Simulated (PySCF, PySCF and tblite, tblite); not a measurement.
# C₃H₉O₂+: a path driven as pyramidal inversion, and NMR exchange, part 2 of 2

PySCF and tblite. Atoms count from 0.

## Step 11: Shieldings, saddle of leg 2: BP86/pcSseg-1 in chloroform

What the job is given:

```
{"job": {"kind": "nmr", "xc": "BP86", "basis": "pcSseg-1", "solvent": "chloroform", "pop": false}, "charge": 1, "multiplicity": 1}
O      1.198093     1.059163    -0.271421
C      1.182763    -0.406723    -0.407468
C      0.091832    -0.903442     0.529781
C     -1.264455    -0.281646     0.231183
O     -1.071260     1.175403     0.318075
H      1.732891     1.514348    -0.943293
H      2.174484    -0.783318    -0.123798
H      0.976005    -0.661150    -1.459207
H      0.375112    -0.693348     1.573547
H      0.010691    -1.997236     0.433514
H     -2.022396    -0.566985     0.972560
H     -1.622690    -0.529916    -0.780472
H      0.056805     1.378810    -0.050158
H     -1.817875     1.696041    -0.022844
```

Log:

```text
coarse grid: 11016 points
cycle   1  E = -269.8020441706  dE =  5.800e-01  |g| = 6.998e-01  |ddm| = 3.034e+00
cycle   2  E = -269.6682738514  dE =  1.338e-01  |g| = 1.110e+00  |ddm| = 9.713e-01
cycle   3  E = -269.8814228108  dE = -2.131e-01  |g| = 1.156e-01  |ddm| = 6.883e-01
cycle   4  E = -269.8840225713  dE = -2.600e-03  |g| = 3.373e-02  |ddm| = 9.881e-02
cycle   5  E = -269.8842930185  dE = -2.704e-04  |g| = 8.713e-03  |ddm| = 2.934e-02
cycle   6  E = -269.8843088859  dE = -1.587e-05  |g| = 9.854e-04  |ddm| = 6.923e-03
cycle   7  E = -269.8843090381  dE = -1.522e-07  |g| = 2.730e-04  |ddm| = 8.844e-04
final grid: 104392 points
cycle   8  E = -269.9592763368  dE = -5.527e-05  |g| = 1.266e-02  |ddm| = 2.562e-02
cycle   9  E = -269.9592114878  dE =  6.485e-05  |g| = 2.280e-02  |ddm| = 1.887e-02
cycle  10  E = -269.9593048839  dE = -9.340e-05  |g| = 9.427e-04  |ddm| = 1.235e-02
cycle  11  E = -269.9593050031  dE = -1.192e-07  |g| = 4.808e-04  |ddm| = 1.020e-03
cycle  12  E = -269.9593050557  dE = -5.268e-08  |g| = 3.240e-05  |ddm| = 3.510e-04
cycle  13  E = -269.9593050559  dE = -1.939e-10  |g| = 1.641e-05  |ddm| = 3.520e-05
converged SCF energy = -269.9593050559

GIAO shielding tensors (ppm)
atom      isotropic    diamagn.    paramagn.     s11        s22        s33       span
  0 O      276.859     393.107    -116.248    231.292    261.597    337.688    106.396
  1 C      100.147     245.977    -145.830     63.595     86.592    150.256     86.661
  2 C      151.875     248.443     -96.568    140.727    156.595    158.304     17.576
  3 C      100.114     245.968    -145.855     63.493     86.557    150.291     86.798
  4 O      276.859     393.098    -116.239    231.279    261.643    337.653    106.374
  5 H       27.367      28.849      -1.482     18.735     22.174     41.193     22.458
  6 H       26.316      27.234      -0.918     21.989     25.621     31.338      9.348
  7 H       26.299      29.097      -2.798     22.454     25.655     30.789      8.335
  8 H       28.476      28.899      -0.423     24.721     26.896     33.812      9.091
  9 H       29.252      27.854       1.398     25.482     26.311     35.962     10.480
 10 H       26.317      27.231      -0.914     21.991     25.624     31.337      9.346
 11 H       26.298      29.092      -2.794     22.449     25.656     30.788      8.339
 12 H       12.892      21.602      -8.710     -6.281      3.626     41.332     47.613
 13 H       27.354      28.836      -1.482     18.727     22.158     41.176     22.449
```

Wall time 18 s (1 thread of Arm Neoverse N1, shared host); peak memory 0.66 GiB.

In short: HOMO -8.89 eV, LUMO -1.20 eV.

The fields below are evaluated on a grid from the run's orbitals.

Frontier orbitals at BP86/pcSseg-1, with the share of their density that lies nearest to each atom:

| orbital | energy (eV) | lies on |
| --- | --- | --- |
| HOMO | -8.89 | O0, O4 about 27 % each; H6, H10 about 9 % each |
| LUMO | -1.20 | H5, H13 about 22 % each; H12 9 %; O0, O4 about 8 % each |

ELF in a plane through or near 8 of the atoms.

Ten even steps from '0' (0.00) to '9' (1.00):
```
0000000000000000000000000000
0000000000000000000000000000
0000000000000000000000000000
0000000000003553000000000000
0000000000038999200000000000
0000000100039999300010000000
0000158861027887201688500000
0000599996345225436999960000
0000799998688338868999970000
0000489995257557535999840000
0000001225651001565210000000
0000000137675225777310000000
0000002687248778537862000000
0000005898777667778985000000
0000004887422222247884000000
0000000121000000001210000000
0000000000000000000000000000
0000000000000000000000000000
0000000000000000000000000000
0000000000000000000000000000
```
The map spans 9.5 Å across and 9.3 Å up, centred on the molecule. Atoms in the plane (x, y in Å): O0 (-1.2, -1.1), C2 (0.0, 1.0), O4 (1.2, -1.1), H5 (-1.8, -1.7), H6 (-2.2, 0.8), H10 (2.2, 0.8), H12 (0.0, -1.3), H13 (1.8, -1.7).

On the surface of density 0.002 e/bohr³ the electrostatic potential runs from 3.55 V near O0 to 7.28 V near H13.

## Step 12: Shieldings, end: BP86/pcSseg-1 in chloroform

What the job is given:

```
{"job": {"kind": "nmr", "xc": "BP86", "basis": "pcSseg-1", "solvent": "chloroform", "pop": false}, "charge": 1, "multiplicity": 1}
O      1.191635     1.051276    -0.281361
C      1.187879    -0.407678    -0.399498
C      0.097949    -0.904119     0.541030
C     -1.258845    -0.285682     0.244707
O     -1.071781     1.179319     0.350903
H      1.764696     1.495959    -0.926469
H      2.177699    -0.784783    -0.107994
H      0.984622    -0.683180    -1.447143
H      0.380511    -0.692414     1.584659
H      0.012367    -1.997864     0.447688
H     -2.020789    -0.571845     0.980901
H     -1.613441    -0.515331    -0.772088
H     -0.005527     1.385108    -0.022034
H     -1.805852     1.705871    -0.010244
```

Log:

```text
coarse grid: 11016 points
cycle   1  E = -269.8020229973  dE =  5.806e-01  |g| = 7.023e-01  |ddm| = 3.034e+00
cycle   2  E = -269.6654137057  dE =  1.366e-01  |g| = 1.118e+00  |ddm| = 9.860e-01
cycle   3  E = -269.8820179554  dE = -2.166e-01  |g| = 1.174e-01  |ddm| = 7.014e-01
cycle   4  E = -269.8846554934  dE = -2.638e-03  |g| = 3.643e-02  |ddm| = 1.003e-01
cycle   5  E = -269.8849503858  dE = -2.949e-04  |g| = 1.015e-02  |ddm| = 3.020e-02
cycle   6  E = -269.8849668827  dE = -1.650e-05  |g| = 3.937e-03  |ddm| = 7.793e-03
cycle   7  E = -269.8849696327  dE = -2.750e-06  |g| = 9.812e-04  |ddm| = 2.561e-03
final grid: 104392 points
cycle   8  E = -269.9591325487  dE = -5.346e-05  |g| = 1.315e-02  |ddm| = 2.559e-02
cycle   9  E = -269.9590614450  dE =  7.110e-05  |g| = 2.378e-02  |ddm| = 1.982e-02
cycle  10  E = -269.9591636362  dE = -1.022e-04  |g| = 1.050e-03  |ddm| = 1.289e-02
cycle  11  E = -269.9591638117  dE = -1.755e-07  |g| = 5.125e-04  |ddm| = 1.056e-03
cycle  12  E = -269.9591638720  dE = -6.031e-08  |g| = 9.744e-05  |ddm| = 3.556e-04
cycle  13  E = -269.9591638734  dE = -1.421e-09  |g| = 3.558e-05  |ddm| = 7.178e-05
cycle  14  E = -269.9591638736  dE = -2.258e-10  |g| = 3.718e-06  |ddm| = 2.247e-05
converged SCF energy = -269.9591638736

GIAO shielding tensors (ppm)
atom      isotropic    diamagn.    paramagn.     s11        s22        s33       span
  0 O      280.415     393.539    -113.123    233.340    264.351    343.555    110.215
  1 C      102.045     245.416    -143.371     67.489     88.671    149.975     82.486
  2 C      151.726     248.451     -96.725    140.552    156.351    158.276     17.725
  3 C       98.001     246.511    -148.510     59.353     84.084    150.565     91.212
  4 O      274.364     392.488    -118.124    229.249    260.653    333.190    103.940
  5 H       27.684      29.198      -1.513     18.908     22.481     41.665     22.757
  6 H       26.395      27.266      -0.871     22.038     25.660     31.487      9.449
  7 H       26.381      29.066      -2.685     22.512     25.678     30.954      8.441
  8 H       28.476      28.885      -0.409     24.718     26.905     33.806      9.088
  9 H       29.249      27.852       1.397     25.470     26.320     35.957     10.487
 10 H       26.238      27.202      -0.964     21.951     25.597     31.166      9.215
 11 H       26.212      29.139      -2.927     22.371     25.626     30.639      8.268
 12 H       13.322      21.983      -8.661     -5.642      4.283     41.324     46.965
 13 H       27.051      28.466      -1.415     18.526     21.813     40.814     22.288
```

It took 14 s on 1 thread of Arm Neoverse N1, shared host; peak memory 0.66 GiB.

This run: HOMO -8.81 eV, LUMO -1.22 eV.

## Step 13: Single-point energy, saddle of leg 1: BP86/pcSseg-1 in chloroform

What the job is given:

```
{"job": {"kind": "sp", "xc": "BP86", "basis": "pcSseg-1", "solvent": "chloroform", "pop": false}, "charge": 1, "multiplicity": 1}
O      1.240487     1.072784    -0.222495
C      1.185466    -0.406962    -0.386874
C      0.070149    -0.885758     0.525800
C     -1.289835    -0.296519     0.160713
O     -1.110749     1.140992     0.000956
H      1.757503     1.529630    -0.910138
H      2.169370    -0.793245    -0.093316
H      0.992913    -0.623382    -1.448769
H      0.326905    -0.637604     1.568331
H      0.019057    -1.984092     0.461540
H     -2.028270    -0.491572     0.950424
H     -1.670772    -0.697852    -0.791436
H      0.184105     1.387810    -0.132600
H     -1.846329     1.685770     0.317865
```

Log:

```text
coarse grid: 11016 points
cycle   1  E = -269.7997087224  dE =  5.809e-01  |g| = 7.079e-01  |ddm| = 3.031e+00
cycle   2  E = -269.6585938851  dE =  1.411e-01  |g| = 1.133e+00  |ddm| = 1.016e+00
cycle   3  E = -269.8809940865  dE = -2.224e-01  |g| = 1.200e-01  |ddm| = 7.333e-01
cycle   4  E = -269.8837003669  dE = -2.706e-03  |g| = 3.928e-02  |ddm| = 1.049e-01
cycle   5  E = -269.8840308509  dE = -3.305e-04  |g| = 1.068e-02  |ddm| = 3.138e-02
cycle   6  E = -269.8840495240  dE = -1.867e-05  |g| = 4.454e-03  |ddm| = 8.206e-03
cycle   7  E = -269.8840526970  dE = -3.173e-06  |g| = 9.245e-04  |ddm| = 2.858e-03
final grid: 104392 points
cycle   8  E = -269.9569972096  dE = -5.852e-05  |g| = 1.261e-02  |ddm| = 2.633e-02
cycle   9  E = -269.9569295031  dE =  6.771e-05  |g| = 2.301e-02  |ddm| = 1.910e-02
cycle  10  E = -269.9570263531  dE = -9.685e-05  |g| = 1.111e-03  |ddm| = 1.236e-02
cycle  11  E = -269.9570265967  dE = -2.436e-07  |g| = 4.785e-04  |ddm| = 1.020e-03
cycle  12  E = -269.9570266152  dE = -1.849e-08  |g| = 1.149e-04  |ddm| = 3.285e-04
cycle  13  E = -269.9570266138  dE =  1.352e-09  |g| = 3.171e-05  |ddm| = 8.123e-05
cycle  14  E = -269.9570266140  dE = -1.839e-10  |g| = 3.131e-06  |ddm| = 2.093e-05
converged SCF energy = -269.9570266140
```

Run time: 8 s. Hardware: 1 thread of Arm Neoverse N1, shared host; peak memory 0.54 GiB.

This run: HOMO -8.64 eV, LUMO -1.26 eV.

Single-point energy, minimum 1: BP86/pcSseg-1 in chloroform:

What the job is given:

```
{"job": {"kind": "sp", "xc": "BP86", "basis": "pcSseg-1", "solvent": "chloroform", "pop": false}, "charge": 1, "multiplicity": 1}
O      1.212781     1.062795    -0.244910
C      1.181130    -0.410321    -0.392434
C      0.086907    -0.901744     0.541511
C     -1.268851    -0.278509     0.237273
O     -1.073270     1.170432     0.304881
H      1.725810     1.524806    -0.930377
H      2.172994    -0.787795    -0.112842
H      0.972394    -0.646901    -1.447334
H      0.369373    -0.690118     1.585187
H      0.009970    -1.995937     0.445847
H     -2.023218    -0.564947     0.982791
H     -1.628398    -0.546385    -0.769571
H      0.125761     1.380249    -0.058213
H     -1.841584     1.684582     0.009000
```

Log:

```text
coarse grid: 11016 points
cycle   1  E = -269.8018121263  dE =  5.808e-01  |g| = 7.024e-01  |ddm| = 3.034e+00
cycle   2  E = -269.6650684807  dE =  1.367e-01  |g| = 1.118e+00  |ddm| = 9.868e-01
cycle   3  E = -269.8818171800  dE = -2.167e-01  |g| = 1.176e-01  |ddm| = 7.023e-01
cycle   4  E = -269.8844619041  dE = -2.645e-03  |g| = 3.655e-02  |ddm| = 1.005e-01
cycle   5  E = -269.8847572168  dE = -2.953e-04  |g| = 1.021e-02  |ddm| = 3.025e-02
cycle   6  E = -269.8847750656  dE = -1.785e-05  |g| = 3.988e-03  |ddm| = 7.837e-03
cycle   7  E = -269.8847776949  dE = -2.629e-06  |g| = 9.754e-04  |ddm| = 2.591e-03
final grid: 104392 points
cycle   8  E = -269.9590697775  dE = -5.602e-05  |g| = 1.322e-02  |ddm| = 2.597e-02
cycle   9  E = -269.9589973653  dE =  7.241e-05  |g| = 2.400e-02  |ddm| = 1.985e-02
cycle  10  E = -269.9591012920  dE = -1.039e-04  |g| = 1.081e-03  |ddm| = 1.295e-02
cycle  11  E = -269.9591014899  dE = -1.979e-07  |g| = 5.269e-04  |ddm| = 1.064e-03
cycle  12  E = -269.9591015452  dE = -5.531e-08  |g| = 1.149e-04  |ddm| = 3.610e-04
cycle  13  E = -269.9591015473  dE = -2.109e-09  |g| = 3.196e-05  |ddm| = 8.049e-05
cycle  14  E = -269.9591015475  dE = -1.919e-10  |g| = 3.652e-06  |ddm| = 2.125e-05
converged SCF energy = -269.9591015475
```

Run time: 8 s. Hardware: 1 thread of Arm Neoverse N1, shared host; peak memory 0.54 GiB.

This run: HOMO -8.81 eV, LUMO -1.22 eV.

## Step 14: Kinetics and line shapes

What the job is given:

```
{"job": {"smiles": "OCCC[OH2+]", "charge": 1, "mult": 1, "motion": "inversion", "what": "onium", "atoms": [4], "drives": [{"terms": [["t", [13, 3, 12, 4], 0.3333333333333333], ["t", [3, 12, 13, 4], 0.3333333333333333], ["t", [12, 13, 3, 4], 0.3333333333333333]], "neg": true, "n": 8}], "study": "path", "level": {"kind": "nmr", "xc": "BP86", "basis": "pcSseg-1", "solvent": "chloroform"}, "fields": [60, 250, 360], "first": 2, "seed": 539, "refine": {"xc": "B3LYP", "basis": "def2-SVP"}, "kind": "path"}, "charge": 1, "multiplicity": 1}
O      1.202243     1.069937    -0.315056
C      1.186470    -0.373147    -0.343215
C      0.053139    -0.831370     0.572512
C     -1.277954    -0.285252     0.075421
O     -1.225325     1.173471     0.004922
H      1.784632     1.420024    -1.001701
H      2.148168    -0.750074     0.011686
H      1.019719    -0.724317    -1.365954
H      0.249389    -0.489070     1.590345
H      0.017658    -1.919023     0.585996
H     -2.109280    -0.583487     0.713517
H     -1.483065    -0.614851    -0.945789
H     -0.144128     1.340451    -0.229361
H     -1.422345     1.566235     0.874784
```

Log:

```text
stationary points (kcal/mol above the start)
  n  kind          group   xTB      DFT    lowest mode
  0  minimum      C1       0.00     0.00     143.2
  1  saddle       C1       2.08     1.78    -200.3
  2  intermediate C1       1.92     0.47     123.8
  3  saddle       Cs       2.22     0.33    -537.8
  4  minimum      C1       1.92     0.43     123.6

GFN2-xTB energies: T/K, barrier G, reaction G (kcal/mol), k forward, k back (1/s)
 150.00     2.13     1.87   2.46e+09   1.28e+12
 200.00     2.13     1.83   1.89e+10   1.91e+12
 250.00     2.15     1.80   6.52e+10   2.43e+12
 298.15     2.17     1.76   1.45e+11   2.82e+12
 350.00     2.21     1.71   2.69e+11   3.15e+12
 400.00     2.25     1.67   4.18e+11   3.39e+12
 500.00     2.38     1.57   7.69e+11   3.74e+12

B3LYP-D3(BJ)/def2-SVP energies: T/K, barrier G, reaction G (kcal/mol), k forward, k back (1/s)
 150.00     0.66    -0.08   3.39e+11   2.61e+11
 200.00     0.67    -0.11   7.75e+11   5.87e+11
 250.00     0.68    -0.15    1.3e+12   9.69e+11
 298.15     0.71    -0.19   1.84e+12   1.34e+12
 350.00     0.74    -0.23    2.4e+12   1.72e+12
 400.00     0.79    -0.28   2.91e+12   2.05e+12
 500.00     0.91    -0.37   3.75e+12   2.58e+12

BP86/pcSseg-1 + D3(BJ), IEF-PCM chloroform energies: T/K, barrier G, reaction G (kcal/mol), k forward, k back (1/s)
 150.00     1.84     0.37    6.6e+09   2.27e+10
 200.00     1.84     0.34   4.05e+10   9.45e+10
 250.00     1.86     0.30   1.24e+11   2.26e+11
 298.15     1.88     0.26   2.59e+11   4.01e+11
 350.00     1.92     0.21   4.58e+11   6.22e+11
 400.00     1.96     0.17    6.9e+11   8.53e+11
 500.00     2.09     0.08   1.22e+12   1.32e+12
```

Barriers by level (kcal/mol; entropies in cal/(mol K)). Zero-point and thermal terms come from xTB in every row. ΔG‡ leaves symmetry out; the rate counts one path and all 2 saddles; effective ΔG‡, where given, is the barrier that would give that rate by Eyring's equation alone:

| level | ΔE‡ | with zero-point | ΔH‡ | ΔS‡ | ΔG‡ (298 K) | ΔE of reaction | k at 298 K (1/s) | effective ΔG‡ |
| --- | --- | --- | --- | --- | --- | --- | --- | --- |
| GFN2-xTB | 2.08 | 2.14 | 2.02 | -0.5 | 2.17 | 1.92 | 1.4e+11 | 2.22 |
| B3LYP-D3(BJ)/def2-SVP | 0.61 | 0.67 | 0.55 | -0.5 | 0.71 | -0.02 | 1.8e+12 | 0.72 |
| BP86/pcSseg-1 + D3(BJ), IEF-PCM chloroform | 1.78 | 1.85 | 1.73 | -0.5 | 1.88 | 0.43 | 2.6e+11 | 1.88 |

Sites that the driver pairs across this motion, and where their lines would merge (no couplings; faster rotations or exchange between molecules can average them sooner):

```csv
nucleus,sites: shielding (ppm),proton frequency (MHz),spread (Hz),coalescence (K),lines at 298 K
17O,O4: 267.7; O4 (end): 274.4,360,325,below 40,–
17O,O0: 284.1; O0 (end): 280.4,360,179,below 40,–
13C,C3: 96.4; C3 (end): 98.0,360,149,below 40,–
13C,C2: 150.4; C2 (end): 151.7,360,123,below 40,–
1H,H12: 13.66; H12 (end): 13.32,360,123,below 40,–
1H,H13: 26.80; H13 (end): 27.05,360,89,below 40,–
13C,C1: 102.7; C1 (end): 102.0,360,62,below 40,–
1H,H5: 27.84; H5 (end): 27.68,360,57,below 40,–
```

Rows that set an atom against itself at the end compare its shielding in the two forms.

Lines of quadrupolar nuclei are broad, so their coalescence could hardly be seen.

## Step 15: What came out

This closing draws on all 2 parts.

| quantity | value |
| --- | --- |
| barrier (BP86/pcSseg-1 + D3(BJ), IEF-PCM chloroform) | ΔE‡ 1.8, ΔG‡(298 K) 1.9 kcal/mol |
| barrier (GFN2-xTB) | ΔE‡ 2.1 kcal/mol |
| rate at 298 K | 2.6e+11 s⁻¹ |
| end of the path | 0.4 kcal/mol from the start |

The barrier is 1.8 kcal/mol at the DFT level (xTB: 2.1); with thermal terms and the count of paths the DFT value gives a rate of 2.6e+11 s⁻¹ at 298 K. An error of 1.4 kcal/mol changes that rate tenfold. Bonds changed along the way.
